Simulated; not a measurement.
Consider the substitution at a C–C bond: `CCCCF` + ethanol → `CCOCCF` + ethane.

Calculated with an electronic-structure code (gas phase, PBE0-D4/def2-TZVP geometries, no zero-point term in ΔE). CCSD(T)/CBS is the MP2 limit (def2-TZVPP, def2-QZVPP) plus CCSD(T) − MP2 in def2-TZVPP, frozen cores. This one scheme is used for every species. Functionals use def2-TZVPP. One conformer a species, not always the lowest.

`CCCCF`:

Z-matrix (Å, degrees):
```
C
C 1 1.518
H 1 1.092 2 111.5
H 1 1.094 2 111.3 3 120.2
H 1 1.094 2 111.1 3 -120.0
C 2 1.520 1 112.7 3 -179.9
H 2 1.094 1 109.9 3 58.3
H 2 1.096 1 109.8 3 -58.2
C 6 1.506 2 113.6 1 -179.1
H 6 1.097 2 110.0 1 60.1
H 6 1.096 2 110.1 1 -56.9
F 9 1.387 6 110.4 2 63.3
H 9 1.095 6 111.3 2 -55.7
H 9 1.094 6 111.5 2 -177.5
```

`CCO`:

Cartesian coordinates in Å:
```
C 0.861 -0.253 0.169
C -0.491 -0.002 -0.462
O -1.504 0.248 0.491
H 1.607 -0.491 -0.594
H 0.808 -1.086 0.874
H 1.213 0.631 0.711
H -0.822 -0.885 -1.014
H -0.424 0.824 -1.185
H -1.247 1.015 1.009
```

`CCOCCF`:

```xyz
15

C     1.347   -1.949    0.498
C     0.300   -0.917    0.828
O     0.175   -0.033   -0.261
C    -0.781    0.965   -0.044
C    -0.811    1.834   -1.279
F    -1.749    2.832   -1.105
H     1.464   -2.648    1.328
H     2.311   -1.472    0.310
H     1.064   -2.513   -0.392
H    -0.669   -1.397    1.029
H     0.579   -0.355    1.732
H    -1.778    0.531    0.128
H    -0.527    1.577    0.834
H     0.164    2.298   -1.449
H    -1.088    1.246   -2.158
```

`CC`:

Cartesian coordinates in Å:
```
C 0.491 -0.536 -0.219
C -0.491 0.536 0.219
H -0.027 -1.433 -0.568
H 1.126 -0.186 -1.036
H 1.147 -0.835 0.602
H 0.027 1.433 0.568
H -1.126 0.186 1.036
H -1.147 0.835 -0.602
```

```tsv
species	BHLYP-D4 energy (Eh)
`CCCCF`	-257.66099
`CCO`	-155.01825
`CCOCCF`	-332.86355
`CC`	-79.80524
```

(1) Work out ΔE.

Largest T1 diagnostic among the species: 0.010.

Results:

(1) ΔE = (-332.86355) + (-79.80524) − (-257.66099) − (-155.01825) = 0.01045 Eh = +27.4 kJ/mol. CCSD(T)/CBS gives +35.9 kJ/mol.

At CCSD(T), def2-SVP lies −9.9 kJ/mol from the extrapolated value and def2-TZVPP −2.4 kJ/mol. In def2-TZVPP, CCSD(T) changes the Hartree–Fock value by +12.2 kJ/mol (the triples alone add +0.6 kJ/mol) and MP2 changes it by +16.5 kJ/mol.

Wall-clock times of runs on species here (8 to 15 atoms): PBE0-D4/def2-TZVPP single point (4 runs), 0.65 to 3.3 s each on 2 to 8 threads; BHLYP-D4/def2-TZVPP single point (4 runs), 0.65 to 3.5 s each on 2 to 8 threads; PBE0-D4/def2-TZVP relaxation (4 runs), 2.7 to 24 s each on 2 to 8 threads; MP2/def2-QZVPP single point (3 runs), 15 to 45 s each on 2 to 8 threads; CCSD(T)/def2-TZVPP single point (4 runs), 6 s to 6.7 min each on 2 to 8 threads; CCSD(T)/def2-QZVPP single point, 4.8 min on 2 threads. The processor was Arm Neoverse V1 (where recorded). Some hosts were shared, and the program was a development build.
